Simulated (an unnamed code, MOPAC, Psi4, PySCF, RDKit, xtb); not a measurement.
Complex: NH3 (SMILES N) (first 4 atoms) with C2H4 (SMILES C=C); geometry from B3LYP-D3(BJ)/def2-TZVP, rigid monomers moved along the line of their centres of mass till N1···H10 is 4.49 Å.
(charge 0, multiplicity 1):
```xyz
10

N      0.12296    -0.08712    -0.16612
H      0.32890     0.70779    -0.76038
H      0.72357    -0.84903    -0.45979
H     -0.83350    -0.36547    -0.35436
C     -0.51191    -0.23010     6.14070
C      0.28230     0.50329     5.37327
H     -1.20278    -0.94944     5.71605
H     -0.50761    -0.14555     7.22125
H      0.97058     1.22041     5.80717
H      0.27540     0.41501     4.29198
```

```csv
level,interaction energy (meV),"minus MP2/CBS(aug-cc-pVDZ, aug-cc-pVTZ) + ΔCCSD(T)/aug-cc-pVDZ",cost
MMFF94,-7.8,3.6,-
UFF,-3.3,8.1,-
GFN-FF,14.1,25.5,-
AM1,-3.7,7.7,-
PM3,-2.7,8.7,-
PM7,-15.6,-4.3,-
GFN1-xTB,-3.8,7.6,-
GFN2-xTB,-9.6,1.8,-
HF/STO-3G (no counterpoise),-4.4,7.0,-
HF/3-21G (no counterpoise),-10.6,0.8,-
HF/6-31G*,-9.3,2.1,-
HF/6-31G* (no counterpoise),-10.5,0.9,-
HF/aug-cc-pVDZ,-9.4,2.0,-
HF/aug-cc-pVTZ,-9.2,2.2,-
PBE/def2-TZVPPD,-10.0,1.4,×1
PBE-D3(BJ)/def2-TZVPPD,-12.5,-1.1,×1
PBE-D4/def2-TZVPPD,-12.2,-0.8,×1
BP86/6-31G* (no counterpoise),-9.3,2.1,-
r2SCAN-D3(BJ)/def2-TZVPPD,-10.2,1.1,×1
r2SCAN-D4/def2-TZVPPD,-10.1,1.2,×1
B3LYP/3-21G (no counterpoise),-9.5,1.9,-
B3LYP/6-31G* (no counterpoise),-9.4,2.0,-
B3LYP/def2-TZVPPD,-6.8,4.6,×2
B3LYP-D3(BJ)/def2-TZVPPD,-9.8,1.6,×2
B3LYP-D4/def2-TZVPPD,-9.2,2.2,×2
PBE0/def2-TZVPPD,-9.7,1.7,×2
PBE0-D3(BJ)/def2-TZVPPD,-12.3,-0.9,×2
PBE0-D4/def2-TZVPPD,-12.0,-0.6,×2
M06-2X/6-31G* (no counterpoise),-11.1,0.3,-
wB97X-V/def2-TZVPPD,-11.3,0.1,×3
wB97M-V/def2-TZVPPD,-11.5,-0.1,×4
MP2/6-31G* (no counterpoise),-11.3,0.1,-
MP2/aug-cc-pVDZ,-11.3,0.1,-
MP2/aug-cc-pVTZ,-11.4,-0.1,×1
"MP2/CBS(aug-cc-pVDZ, aug-cc-pVTZ)",-11.6,-0.2,-
SCS-MP2/aug-cc-pVDZ,-10.4,1.0,-
SCS-MP2/aug-cc-pVTZ,-10.5,0.9,-
CCSD/aug-cc-pVDZ,-10.7,0.7,-
"MP2/CBS(aug-cc-pVDZ, aug-cc-pVTZ) + ΔCCSD(T)/aug-cc-pVDZ",-11.4,0.0,×8
SAPT0/jun-cc-pV(D+d)Z,-11.9,-0.5,-
```

 The comparison column counts from a level with limits of its own.

The rows run from -15.6 (PM7) to 14.1 meV (GFN-FF). From aug-cc-pVDZ to aug-cc-pVTZ MP2 changes by -0.2. The dispersion term adds -2.5 in PBE-D3(BJ), -2.2 in PBE-D4, -3.0 in B3LYP-D3(BJ). The 5 functionals in def2-TZVPPD without D3 or D4 span 4.7, from wB97M-V to B3LYP.

Monomers are frozen at their geometry in the pair; levels with a basis set take the counterpoise correction. Rows marked so take none. RDKit's UFF carries no charges.

Cores are frozen in the correlated methods. CBS(a, b) extrapolates the correlation energy as X⁻³ and adds the Hartree–Fock energy of set b. Rows in 3-21G, 6-31G*, STO-3G carry no dispersion term and start afresh at each structure (6-31G* with six Cartesian d functions). MP2/6-31G* freezes PySCF's default core. The state that AM1, PM3, PM7 reach isn't checked; PM7 holds dispersion and hydrogen-bond terms.

The values were computed with the unnamed code (Gaussian orbitals); MOPAC for AM1, PM3, PM7 (differences of heats of formation); Psi4 for SAPT; PySCF for 3-21G rows, 6-31G* rows, STO-3G rows, the dispersion terms; RDKit for the force fields; xtb for the GFN methods.

Costs are rough ratios of core time to PBE/def2-TZVPPD (about 5 s over the structures, on one shared machine); a dash marks a level with no comparable run of its own.

The unnamed code is a quantum-chemistry and plane-wave program.
